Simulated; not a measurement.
A made-up structure of C2H4OS, singlet:

S1  (-1.452, 0.364, -0.572)
C2  (0.037, 0.372, 0.185)
C3  (0.372, -0.820, 0.213)
O4  (1.126, 0.031, -0.693)
H5  (-1.046, 1.523, -0.926)
H6  (0.322, 1.132, 1.023)
H7  (0.885, -0.938, 1.080)
H8  (-0.245, -1.665, -0.310)
(Å)

It is relaxed with PBE-D4/def2-SVP and then PBE0-D4/def2-TZVP. Atoms count as bonded within 1.22 times the sum of their covalent radii (H–H: 0.88 Å). The end point is not checked to be a true minimum.

(1) Does its bonding change? (A judgement: the text doesn't fix the answer.)

Results:

(1) The calculation gives: No: no bond forms or breaks.

Where it ends: The first stage lowers the energy by 3.21 eV in 9 steps. It ends as C₂H₄OS (SC1CO1):
```
8
angstrom
S -1.5610 0.6354 -0.6652
C -0.0005 0.3910 0.1498
C 0.4986 -0.9711 0.2931
O 1.1045 -0.0553 -0.6035
H -1.3169 1.8909 -1.0756
H 0.2391 1.1276 0.9114
H 1.0868 -1.2355 1.1676
H -0.0505 -1.7830 -0.1775
```

For scale, one of the runs: PBE0-D4/def2-TZVP relaxation, 154 basis functions, launched by `dft run in.yaml --threads 2 --pin off --events-out ev --progress --plain --max-ram 4352MiB`. Hardware: 2 CPU threads of an Arm Neoverse V1, shared host. Wall time about 30 s.
